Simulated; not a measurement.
`O/C=C(/F)Cl` + H₂ → `C=C(F)Cl` + H₂O at 700 K and 1 bar (hydrogenolysis of a C–O bond).

Gas-phase electronic energies from the program, PBE0-D4/def2-TZVP geometries. CCSD(T)/CBS is the MP2 limit (def2-TZVPP, def2-QZVPP) plus CCSD(T) − MP2 in def2-TZVPP, frozen cores. This one scheme is used for every species. One conformer a species, not always the lowest.

```csv
species,CCSD(T)/CBS energy (Eh),H − E (kJ/mol),S (J/(mol·K))
`O/C=C(/F)Cl`,-712.00367,162.8,390.2
H₂,-1.17544,46.8,155.3
`C=C(F)Cl`,-636.83922,138.6,349.9
H₂O,-76.37941,80.5,218.4
```

H − E and S are ideal-gas, rigid-rotor, harmonic terms from PBE0-D4/def2-TZVP, for one conformer and one mirror image of each species. For small species the MP2-based limit differs from directly extrapolated CCSD(T) by up to some mEh (0.8 for H₂); such offsets cancel only in part. 1 Eh = 2625.50 kJ/mol, R = 8.31446 J/(mol·K).

By hand: ΔE, ΔH, ΔS and ΔG.

ΔE = (-636.83922) + (-76.37941) − (-712.00367) − (-1.17544) = -0.03952 Eh = -103.8 kJ/mol. Δ(H − E) = 138.6 + 80.5 − 162.8 − 46.8 = 9.5, so ΔH = -94.3 kJ/mol. ΔS = 349.9 + 218.4 − 390.2 − 155.3 = 22.8 J/(mol·K). ΔG = -94.3 − 700 × (22.8)/1000 = -110.3 kJ/mol.

By hand: the equilibrium constant, and the temperature at which ΔG would vanish if ΔH and ΔS stayed fixed.

log₁₀ K = −ΔG/(RT ln 10) = 8.2. ΔH and −TΔS have one sign here, so there is no such temperature.

ΔH outweighs TΔS. A doubt of 5 kJ/mol in ΔE shifts log₁₀ K by 0.4 here. Other conformers and mirror images would add mixing entropy, several J/(mol·K) or more a flexible species. These are equilibria of isolated gas molecules and say nothing of rates. Largest T1 diagnostic: 0.012 (customary marks: 0.02 for closed shells, 0.045 for open ones).

Wall times of runs on species here (2 to 7 atoms): CCSD(T)/def2-QZVPP single point (2 runs), 0.15 to 1.4 s each; PBE0-D4/def2-TZVPP single point (4 runs), 0.05 to 3.5 s each; CCSD(T)/def2-TZVPP single point (4 runs), 0.1 s to 1.9 min each; PBE0-D4/def2-TZVP relaxation (4 runs), 0.15 to 29 s each; MP2/def2-QZVPP single point (2 runs), 21 to 23 s each; PBE0-D4/def2-TZVP vibrational analysis (4 runs), 0.15 s to 2.1 min each. They ran on 2 threads of Arm Neoverse V1 (where recorded). Some hosts were shared, so the times are rough. The program was a development build.
